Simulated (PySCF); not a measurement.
# C4H8F: the cost of one run

The runs use PySCF 2.14.0; levels as typed in each script, gas phase, geometry from GFN2-xTB.

## (1) The system as given

13 atoms, charge 0, spin multiplicity 2.

Bond lengths: C1–C2 1.522 Å, C1–H6 1.088 Å, C1–H7 1.088 Å, C1–H8 1.088 Å, C2–C3 1.549 Å, C2–H9 1.091 Å, C2–H10 1.092 Å, C3–C4 1.470 Å, C3–H11 1.092 Å, C3–H12 1.092 Å, C4–F5 1.350 Å, C4–H13 1.076 Å. Angles: C2–C1–H6 110.3°, C2–C1–H7 110.6°, C2–C1–H8 110.7°, H6–C1–H7 108.4°, H6–C1–H8 108.4°, H7–C1–H8 108.4°, C1–C2–C3 111.2°, C1–C2–H9 109.9°, C1–C2–H10 109.9°, C3–C2–H9 108.8°, C3–C2–H10 109.0°, H9–C2–H10 108.1°, C2–C3–C4 112.7°, C2–C3–H11 108.6°, C2–C3–H12 108.3°, C4–C3–H11 109.0°, C4–C3–H12 109.2°, H11–C3–H12 109.0° and more.

Coordinates:

```xyz
13
C4H8F
C     2.3626   -0.1294    0.1575
C     0.9630   -0.3291   -0.4051
C    -0.0517    0.6287    0.2676
C    -1.4159    0.4703   -0.2564
F    -2.1536   -0.5516    0.2270
H     3.0626   -0.8080   -0.3245
H     2.7015    0.8905   -0.0110
H     2.3774   -0.3241    1.2275
H     0.6388   -1.3577   -0.2390
H     0.9657   -0.1444   -1.4809
H     0.2757    1.6566    0.0993
H    -0.0531    0.4269    1.3411
H    -1.7335    0.7818   -1.2365
```

## (2) Removing and adding an electron (M06-2X/def2-svp)

Input file input.py:

```python
import numpy as np
from pyscf import gto, scf, dft
from pyscf.scf import atom_ks, atom_hf
from scipy.linalg import block_diag

def solve(mol, dm0=None, hcore=None):
    mf = (dft.UKS if mol.spin else dft.RKS)(mol, xc='m062x')
    mf.grids.level = 3
    mf = mf.density_fit(auxbasis='def2-universal-jkfit')
    mf.conv_tol, mf.max_cycle = 1e-8, 80
    if hcore is not None:
        mf.get_hcore = lambda *args: hcore
    mf.kernel(dm0)
    if not mf.converged:
        mf = mf.newton().run(mf.mo_coeff, mf.mo_occ, max_cycle=30)
    assert mf.converged, 'SCF not converged'
    return mf

mol = gto.M(atom='''
C      2.36256    -0.12937     0.15750
C      0.96300    -0.32907    -0.40510
C     -0.05171     0.62869     0.26761
C     -1.41590     0.47026    -0.25643
F     -2.15365    -0.55165     0.22695
H      3.06259    -0.80798    -0.32449
H      2.70153     0.89050    -0.01103
H      2.37742    -0.32406     1.22749
H      0.63881    -1.35770    -0.23902
H      0.96574    -0.14435    -1.48094
H      0.27566     1.65663     0.09935
H     -0.05308     0.42690     1.34113
H     -1.73354     0.78178    -1.23654
''', basis='def2-svp', charge=0, spin=1, verbose=4)
mf = solve(mol)
out = dict(e0=mf.e_tot, dm0=mf.make_rdm1(), c=mf.mo_coeff, occ=mf.mo_occ, eps=mf.mo_energy)
for name, dq, spin in [('cation', 1, 0), ('anion', -1, 0)]:
    ion = mol.copy().set(charge=mol.charge + dq, spin=spin).build()
    mi = solve(ion)
    if spin and dq > 0 and mol.nao < 130:
        c, _, stable, _ = mi.stability(return_status=True)
        if not stable:
            mi = solve(ion, mi.make_rdm1(c, mi.mo_occ))
    print(name, 'vertical energy change / eV', (mi.e_tot - mf.e_tot) * 27.211386)
    out.update({'e_' + name: mi.e_tot, 'dm_' + name: mi.make_rdm1(), 's2_' + name: mi.spin_square()[0], 'eps_' + name: mi.mo_energy, 'occ_' + name: mi.mo_occ})
# spherically averaged free atoms, for the promolecule
atm = atom_ks.get_atm_nrks(mol, xc='m062x')
pro = block_diag(*[(atm[a[0]][2] * atm[a[0]][3]) @ atm[a[0]][2].T for a in mol._atom])
np.savez('result.npz', pro=pro, **out)
```

On the command line:

```console
$ OMP_NUM_THREADS=1 python input.py
```

What time and memory should one allow on 1 thread of Intel Xeon Platinum 8488C (Sapphire Rapids), shared host?

About 78 s, with a peak of 0.58 GiB.
